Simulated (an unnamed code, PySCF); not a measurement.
Stretching the H1–H2 bond in H2 (multiplicity 1 held). Energies count from the point at 0.744 Å.


Unrestricted levels (U-) break spin symmetry where that is lower. Active spaces are followed from rest. Full CI gives the lowest state of the spin. Curves can end on different states.

Rows in 3-21G, 6-31G* carry no dispersion term and start afresh at each structure (6-31G* with six Cartesian d functions).

Codes used: unnamed code (Gaussian orbitals); PySCF for 3-21G rows, 6-31G* rows. Each number belongs to the level named beside it.

Other levels give for the energy at R = 2.976 Å: U-PBE/cc-pVTZ 104.36; U-B3LYP/cc-pVTZ 109.40; U-wB97X-V/cc-pVTZ 107.63; FIC-MRCISD+Q on CASSCF(2,2)/cc-pVTZ 107.66; FCI/cc-pVTZ 107.63 kcal/mol.

Common cheap choices:

```
level           energy at R = 2.976 Å (kcal/mol)  less 107.63 (FCI/cc-pVTZ)
--------------  --------------------------------  -------------------------
R-HF/3-21G                                199.99                      92.36
R-HF/6-31G*                               194.18                      86.55
U-HF/6-31G*                                81.56                     -26.08
R-BP86/6-31G*                             142.48                      34.85
R-B3LYP/6-31G*                            154.64                      47.01
R-MP2/6-31G*                              140.69                      33.06
```

Doubts at one or more of the structures used: a restricted determinant that unrestricted orbitals would lower (R-HF/3-21G, R-HF/6-31G*, R-BP86/6-31G*, R-B3LYP/6-31G*, R-MP2/6-31G*); a spin-contaminated determinant (U-HF/6-31G*, U-PBE/cc-pVTZ, U-B3LYP/cc-pVTZ, U-wB97X-V/cc-pVTZ).

The unnamed code is a first-principles code.
